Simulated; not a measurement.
# Na+ + NaH (Na2H+): an exchange reaction of three atoms

Aim: map the energy of Na+ + NaH (the system Na + HNa), charge +1 over two coordinates, and find its wells, ridges and stiffness.

Program: an electronic-structure code. Level of theory: RHF/aug-cc-pVTZ. These are calculated values, not measurements.

## 1. The part NaH alone

input.yaml

```yaml
crystal:
  periodic: [false, false, false]
  atoms:
    - { symbol: Na, position_ang: [0.0, 0.0, 0.0] }
    - { symbol: H, position_ang: [1.97, 0.0, 0.0] }
basis:
  gaussian: { orbitals: aug-cc-pVTZ }
hamiltonian:
  xc: hf
output:
  forces: true
relax:
  f_tol: 0.003
  max_steps: 120
```

Run with:

```
$ dft run input.yaml --threads 1 --pin off --max-ram 2560MiB --backend cpu --events-out ev --progress --plain --runs-dir out
```

The program printed (excerpt; [...] marks lines left out):

```text
Warning: RAYON_NUM_THREADS=1 ignored (pool sized by the plan → 1); use --threads N
[...]
Functional definition: HF
[...]
450 factors; their error is unknown
[...]
mean field -4418.88261946 eV, -162.3909410388 hartree, gradient 7.9e-6 eV, S^2 0.000000; 0 other end points of the search recorded, 0 dependent functions left out
[...]
reference -4418.88261946 eV, -162.3909410388 hartree; 6, 6 occupied and 67, 67 virtual orbitals, 450 factors
relax step   1: F+E_penalty+E_count = -4418.88261946 eV  Δ(F+E_penalty+E_count) = +0.000e0 eV  max|allowed force component| = 2.290e-1 eV/Å  Δτ_max = 0.0000 Å  (24 SCF iters, accepted)
[...]
relax step   3: F+E_penalty+E_count = -4418.88854395 eV  Δ(F+E_penalty+E_count) = -3.877e-3 eV  max|allowed force component| = 1.811e-2 eV/Å  Δτ_max = 0.0177 Å  (22 SCF iters, accepted)
[...]
relax step   4: F+E_penalty+E_count = -4418.88857680 eV  Δ(F+E_penalty+E_count) = -3.286e-5 eV  max|allowed force component| = 1.946e-3 eV/Å  Δτ_max = 0.0020 Å  (22 SCF iters, accepted)
450 factors; their error is unknown
mean field -4418.88857680 eV, -162.3911599673 hartree, gradient 1.4e-5 eV, S^2 0.000000; 1 other end points of the search recorded, 0 dependent functions left out
[...]
reference -4418.88857680 eV, -162.3911599673 hartree; 6, 6 occupied and 67, 67 virtual orbitals, 450 factors
Total energy: -4418.88857680 eV, -162.3911599673 hartree
Atom 0 at     0.025133     0.000000     0.000000 Å, force     0.001946     0.000000     0.000000 eV/Å
Atom 1 at     1.944867    -0.000000    -0.000000 Å, force    -0.001946    -0.000000    -0.000000 eV/Å
Dipole moment:    -1.487023     0.000000     0.000000 e Å
```

It took 1.2 s on 1 thread of Arm Neoverse V1, shared host; peak memory 0.1 GiB.

Relaxation path:

```tsv
step	energy from step 1 (eV)	largest force component (eV/Å)
1	0.0000	0.2290
2	-0.0020	0.2039
3	-0.0059	0.0181
4	-0.0060	0.0019
```

The bond:

```tsv
bond	before (Å)	after (Å)	change (Å)
Na1–H2	1.970	1.920	-0.050
```

## 2. Setting up the map

The axes are (1) distance Na1–Na2: 17 values from 2.656 to 4.656 Å; (2) distance Na2–H3: 17 values from 1.576 to 3.576 Å.

Nothing else is relaxed (the angle Na1–Na2–H3 is fixed at 180 degrees). Energies count from Na with charge +1 far from the relaxed NaH (each part in its own basis).

Of the runs on the grid, 3 are shown in the steps below; the others differ only in the two coordinates.

## 3. Point distance Na1–Na2 = 4.495 Å, distance Na2–H3 = 2.523 Å

input.yaml

```yaml
crystal:
  periodic: [false, false, false]
  atoms:
    - { symbol: Na, position_ang: [-4.495, 0.0, 0.0] }
    - { symbol: Na, position_ang: [0.0, 0.0, 0.0] }
    - { symbol: H, position_ang: [2.523, 0.0, 0.0] }
total_charge: 1
basis:
  gaussian: { orbitals: aug-cc-pVTZ }
hamiltonian:
  xc: hf
output:
  forces: true
```

Run with:

```
$ dft run input.yaml --threads 1 --pin off --max-ram 2560MiB --backend cpu --events-out ev --progress --plain --runs-dir out
```

The program printed (excerpt; [...] marks lines left out):

```text
Warning: RAYON_NUM_THREADS=1 ignored (pool sized by the plan → 1); use --threads N
[...]
[... 1 set-up line as earlier in the session ...]
[...]
836 factors; their error is unknown
[...]
mean field -8816.99181714 eV, -324.0184729081 hartree, gradient 2.1e-5 eV, S^2 0.000000; 0 other end points of the search recorded, 0 dependent functions left out
[...]
reference -8816.99181714 eV, -324.0184729081 hartree; 11, 11 occupied and 112, 112 virtual orbitals, 836 factors
Total energy: -8816.99181714 eV, -324.0184729081 hartree
Atom 0 at    -4.495000     0.000000     0.000000 Å, force    -0.252232    -0.000000    -0.000000 eV/Å
Atom 1 at     0.000000     0.000000     0.000000 Å, force     1.629679     0.000000    -0.000000 eV/Å
Atom 2 at     2.523000     0.000000     0.000000 Å, force    -1.377448     0.000000     0.000000 eV/Å
Dipole moment:    -3.753037    -0.000000    -0.000000 e Å
```

Wall time 1.2 s (1 thread of Arm Neoverse V1, shared host); peak memory 0.17 GiB.

On the map this point reads 30.6 kcal/mol.

## 4. The run at distance Na1–Na2 = 3.468 Å, distance Na2–H3 = 2.523 Å

input.yaml, as its differences from that of step 3:

```diff
@@ -3,3 +3,3 @@
   atoms:
-    - { symbol: Na, position_ang: [-4.495, 0.0, 0.0] }
+    - { symbol: Na, position_ang: [-3.468, 0.0, 0.0] }
     - { symbol: Na, position_ang: [0.0, 0.0, 0.0] }
```

Run with:

```
$ dft run input.yaml --threads 1 --pin off --max-ram 2560MiB --backend cpu --events-out ev --progress --plain --runs-dir out
```

The program printed (excerpt; [...] marks lines left out):

```text
Warning: RAYON_NUM_THREADS=1 ignored (pool sized by the plan → 1); use --threads N
[...]
[... 1 set-up line as earlier in the session ...]
[...]
836 factors; their error is unknown
[...]
mean field -8816.63371848 eV, -324.0053130251 hartree, gradient 6.0e-6 eV, S^2 0.000000; 0 other end points of the search recorded, 0 dependent functions left out
[...]
reference -8816.63371848 eV, -324.0053130251 hartree; 11, 11 occupied and 112, 112 virtual orbitals, 836 factors
Total energy: -8816.63371848 eV, -324.0053130251 hartree
Atom 0 at    -3.468000     0.000000     0.000000 Å, force    -0.501581    -0.000000     0.000000 eV/Å
Atom 1 at     0.000000     0.000000     0.000000 Å, force     1.873549     0.000000    -0.000000 eV/Å
Atom 2 at     2.523000     0.000000     0.000000 Å, force    -1.371968     0.000000     0.000000 eV/Å
Dipole moment:    -2.882061     0.000000     0.000000 e Å
```

Wall time 1.2 s (1 thread of Arm Neoverse V1, shared host); peak memory 0.17 GiB.

That is 38.8 kcal/mol from the zero.

## 5. The run at distance Na1–Na2 = 4.656 Å, distance Na2–H3 = 1.906 Å

input.yaml

```yaml
crystal:
  periodic: [false, false, false]
  atoms:
    - { symbol: Na, position_ang: [-4.656, 0.0, 0.0] }
    - { symbol: Na, position_ang: [0.0, 0.0, 0.0] }
    - { symbol: H, position_ang: [1.906, 0.0, 0.0] }
total_charge: 1
basis:
  gaussian: { orbitals: aug-cc-pVTZ }
hamiltonian:
  xc: hf
output:
  forces: true
```

Run with:

```
$ dft run input.yaml --threads 1 --pin off --max-ram 2560MiB --backend cpu --events-out ev --progress --plain --runs-dir out
```

The program printed (excerpt; [...] marks lines left out):

```text
Warning: RAYON_NUM_THREADS=1 ignored (pool sized by the plan → 1); use --threads N
[...]
[... 1 set-up line as earlier in the session ...]
[...]
836 factors; their error is unknown
[...]
mean field -8817.63490466 eV, -324.0421059385 hartree, gradient 2.3e-5 eV, S^2 0.000000; 0 other end points of the search recorded, 0 dependent functions left out
[...]
reference -8817.63490466 eV, -324.0421059385 hartree; 11, 11 occupied and 112, 112 virtual orbitals, 836 factors
Total energy: -8817.63490466 eV, -324.0421059385 hartree
Atom 0 at    -4.656000     0.000000     0.000000 Å, force    -0.225885    -0.000000     0.000000 eV/Å
Atom 1 at     0.000000     0.000000     0.000000 Å, force     0.346806     0.000000    -0.000000 eV/Å
Atom 2 at     1.906000     0.000000     0.000000 Å, force    -0.120921    -0.000000     0.000000 eV/Å
Dipole moment:    -3.705833    -0.000000     0.000000 e Å
```

It took 1.1 s on 1 thread of Arm Neoverse V1, shared host; peak memory 0.17 GiB.

That is 15.7 kcal/mol from the zero.

## 6. All points together

289 points were computed. Energies in kcal/mol, from Na with charge +1 far from the relaxed NaH (each part in its own basis); the table lists every other line.

| distance Na2–H3 (Å) ↓, distance Na1–Na2 (Å) → | 2.656 | 2.790 | 2.986 | 3.215 | 3.468 | 3.742 | 4.032 | 4.337 | 4.656 |
| --- | --- | --- | --- | --- | --- | --- | --- | --- | --- |
| 3.576 | 84.6 | 80.8 | 76.4 | 72.4 | 69.0 | 66.3 | 64.2 | 62.3 | 60.8 |
| 3.257 | 76.5 | 72.8 | 68.4 | 64.4 | 61.1 | 58.3 | 56.0 | 54.1 | 52.4 |
| 2.952 | 67.6 | 63.9 | 59.6 | 55.7 | 52.3 | 49.5 | 47.2 | 45.2 | 43.4 |
| 2.662 | 58.2 | 54.7 | 50.5 | 46.6 | 43.2 | 40.4 | 38.0 | 36.0 | 34.1 |
| 2.388 | 49.2 | 45.8 | 41.7 | 37.9 | 34.6 | 31.8 | 29.4 | 27.3 | 25.5 |
| 2.135 | 42.0 | 38.7 | 34.7 | 31.0 | 27.8 | 25.1 | 22.7 | 20.6 | 18.8 |
| 1.906 | 38.2 | 35.0 | 31.2 | 27.6 | 24.5 | 21.9 | 19.5 | 17.5 | 15.7 |
| 1.710 | 39.6 | 36.5 | 32.8 | 29.4 | 26.4 | 23.8 | 21.6 | 19.7 | 17.9 |
| 1.576 | 44.9 | 41.9 | 38.3 | 35.0 | 32.1 | 29.6 | 27.5 | 25.6 | 24.0 |

On the same grid, largest force on an atom (eV/Å):

```
distance Na2–H3 (Å) ↓, distance Na1–Na2 (Å) →  2.656  2.790  2.986  3.215  3.468  3.742  4.032  4.337  4.656
                                        3.576   2.34   2.12   1.87   1.66   1.49   1.38   1.31   1.27   1.25
                                        3.257   2.49   2.28   2.03   1.82   1.67   1.56   1.49   1.45   1.43
                                        2.952   2.62   2.41   2.17   1.97   1.82   1.71   1.64   1.60   1.57
                                        2.662   2.67   2.47   2.23   2.04   1.89   1.78   1.71   1.67   1.64
                                        2.388   2.57   2.37   2.15   1.95   1.81   1.70   1.63   1.58   1.54
                                        2.135   2.20   2.01   1.79   1.60   1.45   1.34   1.26   1.21   1.16
                                        1.906   1.41   1.21   0.99   0.81   0.66   0.55   0.46   0.40   0.35
                                        1.710   1.09   1.05   1.08   1.11   1.15   1.17   1.20   1.22   1.24
                                        1.576   2.51   2.53   2.57   2.61   2.64   2.68   2.71   2.74   2.76
```

## 7. What came out

```
                       quantity                                                                                                                                                     value
                   lowest point                                                                                      distance Na1–Na2 = 4.656 Å, distance Na2–H3 = 1.906 Å, 15.7 kcal/mol
         highest computed point                                                                     distance Na1–Na2 = 2.656 Å, distance Na2–H3 = 3.576 Å, 68.9 kcal/mol above the lowest
largest force on an atom (eV/Å)  0.35 at distance Na1–Na2 = 4.656 Å, distance Na2–H3 = 1.906 Å to 2.76 at distance Na1–Na2 = 4.656 Å, distance Na2–H3 = 1.576 Å; 0.35 at the lowest point
        time for the whole task                                                                                                                          5.7 min on 1 thread, shared host
```

**Reading.** The lowest computed point is at distance Na1–Na2 = 4.656 Å, distance Na2–H3 = 1.906 Å, 15.7 kcal/mol from Na with charge +1 far from the relaxed NaH (each part in its own basis). It lies at the edge of the scanned range, so the true minimum may lie outside. The highest computed point, distance Na1–Na2 = 2.656 Å, distance Na2–H3 = 3.576 Å, lies 68.9 kcal/mol above the lowest. The reference is spin-restricted, so regions with a bond pulled apart lie too high.
